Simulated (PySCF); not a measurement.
# F2 at other levels of theory, part 2 of 3

PySCF 2.14.0; each run moves one setting of the base script, with the edits that it forces. Earlier steps stand in the parts before.

## Step 4: Geometry optimisation

Run 2 changes step after the SCF: analyze → optimize.

input.py

```python
from pyscf import gto, scf
from pyscf.geomopt.geometric_solver import optimize

mol = gto.M(
    atom='F 0 0 0; F 0 0 1.23',
    basis='crenbl',
    ecp={'F': 'crenbl'},
    charge=0,
    spin=0,
    verbose=4,
)
mf = scf.RHF(mol)
mf.kernel()
mol_eq = optimize(mf, maxsteps=30)
print('optimised geometry (angstrom)')
print(mol_eq.tostring('raw'))
print('orbital energies (hartree):', mf.mo_energy[..., max(0, mol.nelec[1]-3):mol.nelec[0]+3].round(4))
```

The run is started by

```bash
python input.py
```

The log of the run:

```text
PySCF version 2.14.0

[INPUT] verbose = 4
[INPUT] num. atoms = 2
[INPUT] num. electrons = 14
[INPUT] charge = 0
[INPUT] spin (= nelec alpha-beta = 2S) = 0
[INPUT] symmetry False subgroup None
[INPUT] Mole.unit = angstrom
[INPUT] Symbol           X                Y                Z      unit          X                Y                Z       unit  Magmom
[INPUT]  1 F      0.000000000000   0.000000000000   0.000000000000 AA    0.000000000000   0.000000000000   0.000000000000 Bohr   0.0
[INPUT]  2 F      0.000000000000   0.000000000000   1.230000000000 AA    0.000000000000   0.000000000000   2.324363133215 Bohr   0.0

nuclear repulsion = 21.0810433618537
number of shells = 16
number of NR pGTOs = 32
number of NR cGTOs = 32
basis = crenbl
ecp = {'F': 'crenbl'}

******** <class 'pyscf.scf.hf.RHF'> ********
method = RHF
initial guess = minao
damping factor = 0
level_shift factor = 0
DIIS = <class 'pyscf.scf.diis.CDIIS'>
diis_start_cycle = 1
diis_space = 8
diis_damp = 0
SCF conv_tol = 1e-09
SCF conv_tol_grad = None
SCF max_cycles = 50
direct_scf = True
direct_scf_tol = 1e-13
Set gradient conv threshold to 3.16228e-05
Initial guess from minao.
init E= -36.0643540726959
  HOMO = -0.490654285837854  LUMO = -0.0209391306986553  gap/eV = 12.78160
cycle= 1 E= -47.544306807858  delta_E= -11.5  |g|= 0.63  |ddm|= 1.58
  HOMO = -0.673012530091935  LUMO = 0.202110667762547  gap/eV = 23.81332
cycle= 2 E= -47.5729832972722  delta_E= -0.0287  |g|= 0.106  |ddm|= 0.335
  HOMO = -0.623540430418854  LUMO = 0.263147318479889  gap/eV = 24.12800
cycle= 3 E= -47.5748025903403  delta_E= -0.00182  |g|= 0.034  |ddm|= 0.0752
  HOMO = -0.635320083412316  LUMO = 0.250673425109524  gap/eV = 24.10911
cycle= 4 E= -47.5749811550932  delta_E= -0.000179  |g|= 0.00565  |ddm|= 0.0183
  HOMO = -0.63465744545998  LUMO = 0.251311390154151  gap/eV = 24.10844
cycle= 5 E= -47.5749902816841  delta_E= -9.13e-06  |g|= 0.000184  |ddm|= 0.00529
  HOMO = -0.634716908003591  LUMO = 0.251236492481176  gap/eV = 24.10802
cycle= 6 E= -47.5749902899536  delta_E= -8.27e-09  |g|= 2.68e-05  |ddm|= 0.000332
  HOMO = -0.634711273746946  LUMO = 0.25124565671906  gap/eV = 24.10812
cycle= 7 E= -47.5749902901447  delta_E= -1.91e-10  |g|= 1.98e-06  |ddm|= 4.29e-05
  HOMO = -0.634711795332699  LUMO = 0.251245230929728  gap/eV = 24.10812
Extra cycle  E= -47.5749902901455  delta_E= -7.96e-13  |g|= 5.19e-07  |ddm|= 1.51e-06
converged SCF energy = -47.5749902901455
Create scanner for <class 'pyscf.grad.rhf.Gradients'>
Create scanner for <class 'pyscf.scf.hf.RHF'>
input.py

Current date and time:

#|     Arguments passed to driver run_optimizer():      |#
logIni                    <dir>
maxiter                   30
----------------------------------------------------------
Custom engine selected.
Bonds will be generated from interatomic distances less than 1.20 times sum of covalent radii
6 internal coordinates being used (instead of 6 Cartesians)
Internal coordinate system (atoms numbered from 1):
Distance 1-2
Translation-X 1-2
Translation-Y 1-2
Translation-Z 1-2
Rotation-A 1-2
Rotation-B 1-2
Rotation-C 1-2
> ===== Optimization Info: ====
> Job type: Energy minimization
> Maximum number of optimization cycles: 30
> Initial / maximum trust radius (Angstrom): 0.100 / 0.300
> Convergence Criteria:
> Will converge when all 5 criteria are reached:
>  |Delta-E| < 1.00e-06
>  RMS-Grad  < 3.00e-04
>  Max-Grad  < 4.50e-04
>  RMS-Disp  < 1.20e-03
>  Max-Disp  < 1.80e-03
> === End Optimization Info ===

Geometry optimization cycle 1
Cartesian coordinates (Angstrom)
 Atom        New coordinates             dX        dY        dZ
   F   0.000000   0.000000   0.000000    0.000000  0.000000  0.000000
   F   0.000000   0.000000   1.230000    0.000000  0.000000  0.000000

WARN: Mole.unit (angstrom) is changed to Bohr

New geometry
   1 F      0.000000000000   0.000000000000   0.000000000000 AA    0.000000000000   0.000000000000   0.000000000000 Bohr
   2 F      0.000000000000   0.000000000000   1.230000000000 AA    0.000000000000   0.000000000000   2.324363133215 Bohr

******** <class 'pyscf.scf.hf.RHF_Scanner'> ********
method = RHF_Scanner
initial guess = minao
damping factor = 0
level_shift factor = 0
DIIS = <class 'pyscf.scf.diis.CDIIS'>
diis_start_cycle = 1
diis_space = 8
diis_damp = 0
SCF conv_tol = 1e-09
SCF conv_tol_grad = None
SCF max_cycles = 50
direct_scf = True
direct_scf_tol = 1e-13
Set gradient conv threshold to 3.16228e-05
init E= -47.5749902901455
  HOMO = -0.634711658890232  LUMO = 0.251245429241702  gap/eV = 24.10812
cycle= 1 E= -47.5749902901455  delta_E= -8.53e-14  |g|= 1.39e-07  |ddm|= 4.06e-07
  HOMO = -0.634711712019455  LUMO = 0.251245382116564  gap/eV = 24.10812
Extra cycle  E= -47.5749902901455  delta_E=    0  |g|= 4.78e-08  |ddm|= 1.3e-07
converged SCF energy = -47.5749902901455

******** <class 'pyscf.grad.rhf.Gradients_Scanner'> for <class 'pyscf.scf.hf.RHF_Scanner'> ********
unit = Eh/Bohr
--------------- RHF_Scanner gradients ---------------
         x                y                z
0 F    -0.0000000000     0.0000000000     0.2171735928
1 F     0.0000000000    -0.0000000000    -0.2171735928
----------------------------------------------
cycle 1: E = -47.5749902901  dE = -47.575  norm(grad) = 0.30713
Step    0 : Gradient = 2.172e-01/2.172e-01 (rms/max) Energy = -47.5749902901
Hessian Eigenvalues: 5.00000e-02 5.00000e-02 5.00000e-02 ... 5.00000e-02 5.00000e-02 9.10864e-01

Geometry optimization cycle 2
Cartesian coordinates (Angstrom)
 Atom        New coordinates             dX        dY        dZ
   F   0.000000  -0.000000  -0.063085    0.000000 -0.000000 -0.063085
   F  -0.000000   0.000000   1.293085   -0.000000  0.000000  0.063085
New geometry
   1 F      0.000000000000  -0.000000000000  -0.063084807185 AA    0.000000000000  -0.000000000000  -0.119213008200 Bohr
   2 F     -0.000000000000   0.000000000000   1.293084807185 AA   -0.000000000000   0.000000000000   2.443576141415 Bohr

******** <class 'pyscf.scf.hf.RHF_Scanner'> ********
method = RHF_Scanner
initial guess = minao
damping factor = 0
level_shift factor = 0
DIIS = <class 'pyscf.scf.diis.CDIIS'>
diis_start_cycle = 1
diis_space = 8
diis_damp = 0
SCF conv_tol = 1e-09
SCF conv_tol_grad = None
SCF max_cycles = 50
direct_scf = True
direct_scf_tol = 1e-13
Set gradient conv threshold to 3.16228e-05
init E= -47.5922713789737
  HOMO = -0.644973228965683  LUMO = 0.153572205441628  gap/eV = 21.72953
cycle= 1 E= -47.5996233978392  delta_E= -0.00735  |g|= 0.0757  |ddm|= 0.162
  HOMO = -0.673843492884167  LUMO = 0.107894764662923  gap/eV = 21.27218
cycle= 2 E= -47.6004424206069  delta_E= -0.000819  |g|= 0.0256  |ddm|= 0.0681
  HOMO = -0.663980701119789  LUMO = 0.119368640863399  gap/eV = 21.31602
cycle= 3 E= -47.6005321680652  delta_E= -8.97e-05  |g|= 0.00433  |ddm|= 0.015
  HOMO = -0.664659229945094  LUMO = 0.118944194923633  gap/eV = 21.32294
cycle= 4 E= -47.600537916139  delta_E= -5.75e-06  |g|= 0.000285  |ddm|= 0.00766
  HOMO = -0.664590456382859  LUMO = 0.11905007873921  gap/eV = 21.32395
cycle= 5 E= -47.6005379439489  delta_E= -2.78e-08  |g|= 1.18e-05  |ddm|= 0.000574
  HOMO = -0.664590790150564  LUMO = 0.119048736638576  gap/eV = 21.32392
cycle= 6 E= -47.6005379439961  delta_E= -4.73e-11  |g|= 1.2e-06  |ddm|= 2.33e-05
  HOMO = -0.664590779176767  LUMO = 0.119048570184628  gap/eV = 21.32391
Extra cycle  E= -47.6005379439966  delta_E= -4.69e-13  |g|= 2.98e-07  |ddm|= 1.43e-06
converged SCF energy = -47.6005379439966

******** <class 'pyscf.grad.rhf.Gradients_Scanner'> for <class 'pyscf.scf.hf.RHF_Scanner'> ********
unit = Eh/Bohr
--------------- RHF_Scanner gradients ---------------
         x                y                z
0 F    -0.0000000000    -0.0000000000     0.0213512986
1 F     0.0000000000     0.0000000000    -0.0213512986
----------------------------------------------
cycle 2: E = -47.600537944  dE = -0.0255477  norm(grad) = 0.0301953
Step    1 : Displace = 6.308e-02/6.308e-02 (rms/max) Trust = 1.000e-01 (=) Grad = 2.135e-02/2.135e-02 (rms/max) E (change) = -47.6005379440 (-2.555e-02) Quality = 0.987
Hessian Eigenvalues: 5.00000e-02 5.00000e-02 5.00000e-02 ... 5.00000e-02 5.00000e-02 8.21313e-01

Geometry optimization cycle 3
Cartesian coordinates (Angstrom)
 Atom        New coordinates             dX        dY        dZ
   F   0.000000   0.000000  -0.069963    0.000000  0.000000 -0.006878
   F  -0.000000  -0.000000   1.299963   -0.000000 -0.000000  0.006878
New geometry
   1 F      0.000000000000   0.000000000000  -0.069963199470 AA    0.000000000000   0.000000000000  -0.132211285797 Bohr
   2 F     -0.000000000000  -0.000000000000   1.299963199470 AA   -0.000000000000  -0.000000000000   2.456574419012 Bohr

******** <class 'pyscf.scf.hf.RHF_Scanner'> ********
method = RHF_Scanner
initial guess = minao
damping factor = 0
level_shift factor = 0
DIIS = <class 'pyscf.scf.diis.CDIIS'>
diis_start_cycle = 1
diis_space = 8
diis_damp = 0
SCF conv_tol = 1e-09
SCF conv_tol_grad = None
SCF max_cycles = 50
direct_scf = True
direct_scf_tol = 1e-13
Set gradient conv threshold to 3.16228e-05
init E= -47.5988040016743
  HOMO = -0.666265648764468  LUMO = 0.10940644776601  gap/eV = 21.10711
cycle= 1 E= -47.6009054156831  delta_E= -0.0021  |g|= 0.00636  |ddm|= 0.0156
  HOMO = -0.667946933387453  LUMO = 0.106358534922137  gap/eV = 21.06992
cycle= 2 E= -47.6009116416394  delta_E= -6.23e-06  |g|= 0.00198  |ddm|= 0.00628
  HOMO = -0.667191360817297  LUMO = 0.107249275999146  gap/eV = 21.07360
cycle= 3 E= -47.6009122308202  delta_E= -5.89e-07  |g|= 0.000422  |ddm|= 0.00138
  HOMO = -0.667283536667892  LUMO = 0.107178830626182  gap/eV = 21.07419
cycle= 4 E= -47.6009122806721  delta_E= -4.99e-08  |g|= 3.25e-05  |ddm|= 0.000691
  HOMO = -0.667273269254739  LUMO = 0.107193923814142  gap/eV = 21.07433
cycle= 5 E= -47.6009122809807  delta_E= -3.09e-10  |g|= 1.06e-06  |ddm|= 5.71e-05
  HOMO = -0.667273407203812  LUMO = 0.107193707189187  gap/eV = 21.07432
Extra cycle  E= -47.6009122809812  delta_E= -4.83e-13  |g|= 2.38e-07  |ddm|= 1.55e-06
converged SCF energy = -47.6009122809812

******** <class 'pyscf.grad.rhf.Gradients_Scanner'> for <class 'pyscf.scf.hf.RHF_Scanner'> ********
unit = Eh/Bohr
--------------- RHF_Scanner gradients ---------------
         x                y                z
0 F     0.0000000000    -0.0000000000     0.0076395026
1 F    -0.0000000000     0.0000000000    -0.0076395026
----------------------------------------------
cycle 3: E = -47.600912281  dE = -0.000374337  norm(grad) = 0.0108039
Step    2 : Displace = 6.878e-03/6.878e-03 (rms/max) Trust = 1.414e-01 (+) Grad = 7.640e-03/7.640e-03 (rms/max) E (change) = -47.6009122810 (-3.743e-04) Quality = 1.349
Hessian Eigenvalues: 5.00000e-02 5.00000e-02 5.00000e-02 ... 5.00000e-02 5.00000e-02 5.27447e-01

Geometry optimization cycle 4
Cartesian coordinates (Angstrom)
 Atom        New coordinates             dX        dY        dZ
   F  -0.000000   0.000000  -0.073795   -0.000000 -0.000000 -0.003832
   F   0.000000  -0.000000   1.303795    0.000000  0.000000  0.003832
New geometry
   1 F     -0.000000000000   0.000000000000  -0.073795483405 AA   -0.000000000000   0.000000000000  -0.139453252866 Bohr
   2 F      0.000000000000  -0.000000000000   1.303795483405 AA    0.000000000000  -0.000000000000   2.463816386081 Bohr

******** <class 'pyscf.scf.hf.RHF_Scanner'> ********
method = RHF_Scanner
initial guess = minao
damping factor = 0
level_shift factor = 0
DIIS = <class 'pyscf.scf.diis.CDIIS'>
diis_start_cycle = 1
diis_space = 8
diis_damp = 0
SCF conv_tol = 1e-09
SCF conv_tol_grad = None
SCF max_cycles = 50
direct_scf = True
direct_scf_tol = 1e-13
Set gradient conv threshold to 3.16228e-05
init E= -47.5997947218081
  HOMO = -0.668225499474282  LUMO = 0.10192337815712  gap/eV = 20.95682
cycle= 1 E= -47.6009687167525  delta_E= -0.00117  |g|= 0.00342  |ddm|= 0.00859
  HOMO = -0.669082075699498  LUMO = 0.100335716589109  gap/eV = 20.93692
cycle= 2 E= -47.6009705350526  delta_E= -1.82e-06  |g|= 0.00106  |ddm|= 0.00342
  HOMO = -0.668679608333693  LUMO = 0.100811922349727  gap/eV = 20.93893
cycle= 3 E= -47.6009707050506  delta_E= -1.7e-07  |g|= 0.00023  |ddm|= 0.00075
  HOMO = -0.668730939442021  LUMO = 0.100772932456606  gap/eV = 20.93927
cycle= 4 E= -47.6009707197419  delta_E= -1.47e-08  |g|= 1.8e-05  |ddm|= 0.000374
  HOMO = -0.668725215935594  LUMO = 0.100781417408979  gap/eV = 20.93934
cycle= 5 E= -47.6009707198357  delta_E= -9.38e-11  |g|= 5.51e-07  |ddm|= 3.13e-05
  HOMO = -0.66872529327597  LUMO = 0.100781302525986  gap/eV = 20.93934
Extra cycle  E= -47.6009707198358  delta_E= -8.53e-14  |g|= 1.23e-07  |ddm|= 8.08e-07
converged SCF energy = -47.6009707198358

******** <class 'pyscf.grad.rhf.Gradients_Scanner'> for <class 'pyscf.scf.hf.RHF_Scanner'> ********
unit = Eh/Bohr
--------------- RHF_Scanner gradients ---------------
         x                y                z
0 F    -0.0000000000     0.0000000000     0.0004859464
1 F     0.0000000000    -0.0000000000    -0.0004859464
----------------------------------------------
cycle 4: E = -47.6009707198  dE = -5.84389e-05  norm(grad) = 0.000687232
Step    3 : Displace = 3.832e-03/3.832e-03 (rms/max) Trust = 2.000e-01 (+) Grad = 4.859e-04/4.859e-04 (rms/max) E (change) = -47.6009707198 (-5.844e-05) Quality = 1.056
Hessian Eigenvalues: 5.00000e-02 5.00000e-02 5.00000e-02 ... 5.00000e-02 5.00000e-02 4.93896e-01

Geometry optimization cycle 5
Cartesian coordinates (Angstrom)
 Atom        New coordinates             dX        dY        dZ
   F   0.000000   0.000000  -0.074056    0.000000 -0.000000 -0.000260
   F  -0.000000  -0.000000   1.304056   -0.000000  0.000000  0.000260
New geometry
   1 F      0.000000000000   0.000000000000  -0.074055813315 AA    0.000000000000   0.000000000000  -0.139945205097 Bohr
   2 F     -0.000000000000  -0.000000000000   1.304055813315 AA   -0.000000000000  -0.000000000000   2.464308338312 Bohr

******** <class 'pyscf.scf.hf.RHF_Scanner'> ********
method = RHF_Scanner
initial guess = minao
damping factor = 0
level_shift factor = 0
DIIS = <class 'pyscf.scf.diis.CDIIS'>
diis_start_cycle = 1
diis_space = 8
diis_damp = 0
SCF conv_tol = 1e-09
SCF conv_tol_grad = None
SCF max_cycles = 50
direct_scf = True
direct_scf_tol = 1e-13
Set gradient conv threshold to 3.16228e-05
init E= -47.6008881789555
  HOMO = -0.668791015175077  LUMO = 0.10042532144054  gap/eV = 20.93144
cycle= 1 E= -47.6009709557477  delta_E= -8.28e-05  |g|= 0.000229  |ddm|= 0.00058
  HOMO = -0.6688463986958  LUMO = 0.100321092977244  gap/eV = 20.93011
cycle= 2 E= -47.6009709639199  delta_E= -8.17e-09  |g|= 7.03e-05  |ddm|= 0.00023
  HOMO = -0.668819683859526  LUMO = 0.100352735557848  gap/eV = 20.93025
cycle= 3 E= -47.6009709646763  delta_E= -7.56e-10  |g|= 1.55e-05  |ddm|= 5.05e-05
  HOMO = -0.668824361337963  LUMO = 0.100348508614226  gap/eV = 20.93026
Extra cycle  E= -47.6009709647374  delta_E= -6.11e-11  |g|= 4.98e-06  |ddm|= 2.04e-05
converged SCF energy = -47.6009709647374

******** <class 'pyscf.grad.rhf.Gradients_Scanner'> for <class 'pyscf.scf.hf.RHF_Scanner'> ********
unit = Eh/Bohr
--------------- RHF_Scanner gradients ---------------
         x                y                z
0 F     0.0000000000    -0.0000000000     0.0000106308
1 F    -0.0000000000     0.0000000000    -0.0000106308
----------------------------------------------
cycle 5: E = -47.6009709647  dE = -2.44902e-07  norm(grad) = 1.50343e-05
Step    4 : Displace = 2.603e-04/2.603e-04 (rms/max) Trust = 2.828e-01 (+) Grad = 1.063e-05/1.063e-05 (rms/max) E (change) = -47.6009709647 (-2.449e-07) Quality = 1.024
Hessian Eigenvalues: 5.00000e-02 5.00000e-02 5.00000e-02 ... 5.00000e-02 5.00000e-02 4.93896e-01
Converged! =D

    #| If this code has benefited your research, please support us by citing: |#
    #| Wang, L.-P.; Song, C.C. (2016) "Geometry optimization made simple with |#
    #| translation and rotation coordinates", J. Chem, Phys. 144, 214108.     |#
    #|                                     |#
optimised geometry (angstrom)
F           0.00000000        0.00000000       -0.07405581
F          -0.00000000       -0.00000000        1.30405581
orbital energies (hartree): [-0.8135 -0.6347 -0.6347  0.2512  0.6126  0.8195]
```

Wall time 1.9 s (1 thread, shared host).

Outcome: at the starting geometry E(SCF) = -47.574990 Eh (no change), 7 cycles, optimised bond 1.378 Å in 5 steps; the optimisation lowers the energy by 0.707 eV.

The steps of the relaxation:

| step | energy from step 1 (hartree) |
| --- | --- |
| 1 | 0.000000 |
| 2 | -0.025548 |
| 3 | -0.025922 |
| 4 | -0.025980 |
| 5 | -0.025981 |

The bond:

| bond | before (Å) | after (Å) | change (Å) |
| --- | --- | --- | --- |
| F1–F2 | 1.230 | 1.378 | +0.148 |

(Part 2 of 3 ends here.)
